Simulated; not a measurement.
The same path of C5H10 (15 atoms, charge 0, multiplicity 1) was run twice with different band settings. The coordinate that changes most is the dihedral H8–C1–C2–C4.

These are results of RKS PBE0-D4/STO-3G, not measurements.

Relaxed end points:

```xyz
15
Properties=species:S:1:pos:R:3
C -1.021 -1.705 0.430
C -0.001 -0.570 0.512
C 1.091 -0.437 -0.538
C -0.040 0.578 -0.489
C 0.226 2.012 -0.034
H -1.944 -1.437 0.961
H -0.619 -2.622 0.882
H -1.274 -1.919 -0.616
H 0.290 -0.297 1.532
H 2.082 -0.118 -0.207
H 1.101 -1.153 -1.363
H -0.790 0.487 -1.283
H -0.695 2.476 0.347
H 0.596 2.623 -0.869
H 0.977 2.030 0.765
```

```xyz
15
Properties=species:S:1:pos:R:3
C -1.167 -1.588 0.498
C -0.136 -0.465 0.594
C 1.158 -0.538 -0.201
C 0.092 0.477 -0.582
C 0.324 1.968 -0.347
H -0.917 -2.406 1.188
H -1.201 -1.994 -0.520
H -2.170 -1.218 0.756
H -0.055 -0.009 1.587
H 2.071 -0.170 0.272
H 1.307 -1.396 -0.861
H -0.477 0.246 -1.490
H -0.632 2.502 -0.260
H 0.887 2.410 -1.181
H 0.894 2.129 0.577
```

Common settings: movable images 7; climbing image yes; optimiser quadratic models (default); start path IDPP; force threshold 0.03 eV/Å; iteration limit 60; end points relaxed.

| run | spring |
| --- | --- |
| 1 | 5.0 eV/Å² |
| 2 | 2.0 to 10.0 eV/Å², energy-weighted |

(1) What does each run give, and how far can it be trusted?

## Answers

(1) Run 1: converged after 4 iterations, highest image 0.091 eV above the first end. A vibrational analysis at the climbing image gives one clearly imaginary mode, 195i cm⁻¹: a first-order saddle point.
Run 2: converged after 4 iterations, highest image 0.091 eV above the first end. Another band between the same ends (7 images) ends at a top of the same energy, where a vibrational analysis finds 1 clearly imaginary mode.
Limits of this set-up: minimal basis.

Wall time of the runs: PBE0-D4/STO-3G relaxation (2 runs, 15 atoms), 18 to 21 s each; PBE0-D4/STO-3G path search (2 runs, 15 atoms), 93 to 94 s each; PBE0-D4/STO-3G vibrational analysis, 2.9 min. They ran on one thread of Arm Neoverse V1. Launch command: `dft run input.yaml --threads 1 --pin off --max-ram 2048MiB --backend cpu --events-out ev --progress --plain --runs-dir out`. This isn't a like-for-like benchmark. The hosts were shared with other jobs. The program was a development build.
